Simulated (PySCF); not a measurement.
The group X on ethyl-X is varied. All species are isolated molecules in the gas phase. One relaxed conformer stands for each flexible species; it need not be the lowest. Strings in code marks are SMILES.

Level of theory: B3LYP-D3(BJ)/def2-TZVP run with PySCF 2.14.0. B3LYP has the VWN-RPA correlation part, as in Gaussian. Excitations are Tamm–Dancoff values on a coarser integration grid. The basis has no diffuse functions, so Rydberg states are missing or too high.

| species | S1 oscillator strength | S1–T1 gap (TDA) (eV) |
|---|---|---|
| X = ethyl (`CCCC` (C–C–C–C torsion 180°)) | 0.000 | 0.28 |
| X = methoxy | 0.023 | 0.19 |
| X = amino | 0.024 | 0.34 |
| X = formyl (`CCC=O` (C–C–C–O torsion 124°)) | 0.000 | 0.63 |
| X = acetyl | 0.000 | 0.60 |
| X = germyl (`C[CH2][GeH3]`) | 0.020 | 0.48 |
| X = isocyano (`[C-]#[N+]CC`) | 0.000 | 2.01 |
| X = cyclopropyl (`CCC1CC1` (C–C–C–C torsion 155°)) | 0.017 | 0.19 |
